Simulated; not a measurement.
Mulliken charges of `O=C1CC1(F)F` from r2SCAN/def2-TZVPP (PBE0-D4/def2-TZVP geometry).

| atom | x (Å) | y (Å) | z (Å) | charge (e) |
| --- | --- | --- | --- | --- |
| O1 | -0.889 | -0.751 | 1.828 | -0.222 |
| C2 | -0.397 | -0.347 | 0.828 | 0.128 |
| C3 | 0.651 | -0.516 | -0.214 | -0.121 |
| C4 | -0.341 | 0.637 | -0.277 | 0.402 |
| F5 | -1.256 | 0.633 | -1.251 | -0.182 |
| F6 | 0.117 | 1.877 | -0.073 | -0.182 |
| H7 | 0.529 | -1.316 | -0.942 | 0.088 |
| H8 | 1.679 | -0.274 | 0.045 | 0.088 |

Task: By hand: the dipole of these point charges (1 e Å = 4.8032 D).

Result: Σ q r = (0.332, -0.156, -0.223) e Å, of length 0.429 e Å = 2.06 D.

Task: How does the dipole of the full density compare? (Estimate.)

Result: Computed: (0.389, -0.171, -0.273) e Å, 2.43 D; the point charges give 0.85 times that, at 2° from its direction.

Point charges leave out the atoms' own dipoles, such as those of lone pairs, and Mulliken's split depends on the basis, so the two needn't agree.

Wall-clock times of runs on this molecule (8 atoms): PBE0-D4/def2-TZVPP single point, 2.1 s; PBE0-D4/def2-TZVP relaxation, 19 s. They ran on 4 threads of Intel Xeon 6975P-C. The hosts were shared, so the times are rough. The program was a development build.
